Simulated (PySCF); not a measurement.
## Heteronuclear NMR

Cartesian coordinates in Å; atom numbers follow the order of the lines, from 1:
```xyz
13

C     1.846    0.017    0.241
N     0.422    0.005    0.077
C    -0.360   -1.104    0.023
C    -1.656   -0.718   -0.188
C    -1.657    0.687   -0.271
C    -0.363    1.099   -0.107
H     2.156    0.941    0.729
H     2.357   -0.055   -0.725
H     2.155   -0.827    0.859
H     0.060   -2.084    0.143
H    -2.507   -1.364   -0.269
H    -2.511    1.317   -0.428
H     0.054    2.088   -0.103
```

PySCF 2.14.0 with density-fitted response routines calculation with coordinates at the GFN2-xTB level, NMR shieldings at PBE0/pcSseg-1/GIAO and couplings computed with B3LYP/pcJ-1 (spin–dipole term only in couplings to heteroatoms); single conformer, relativity neglected, rapidly exchanging positions averaged, in vacuum.

Question: What are the 15N shifts?

Answer: 
```
atoms                 environment  σ (ppm)  δ (ppm)
   N2  pyrrole-type ring nitrogen     94.7   -235.3
```

Shieldings were converted by a linear fit to measured shifts: 15N: δ = -148.07 − 0.921σ (rms 6.3 ppm, 71 shifts vs CH3NO2, solution or neat liquid). A few per cent of atoms miss by over 2 rms, more outside the fitted compound classes. Couplings are scaled by factors fitted to measured values: 2J(H,H) × 0.95 (rms 1.3 Hz), 3J(H,H) × 0.92 (rms 0.5 Hz); all others are unscaled and can be 10–30 % off.

Couplings (the largest are listed; each averaged over equivalent pairs): 1J(N2,C3) = -16.6 Hz, 1J(C1,N2) = -14.5 Hz, 2J(N2,C4) = -5.1 Hz, 2J(N2,H10) = -4.4 Hz, 3J(N2,H11) = -5.5 Hz. Signs are for 15N, whose magnetogyric ratio is negative.

On a 300 MHz spectrometer 15N resonates near 30.4 MHz, so 1 ppm is 30.4 Hz.

Wall-clock times with 13 atoms in the input: PBE0/pcSseg-1 NMR shielding, 12 s; B3LYP/pcJ-1 indirect spin-spin coupling, 30 s. They ran on one thread (processor not recorded). The times give a sense of scale, and aren't a controlled comparison.
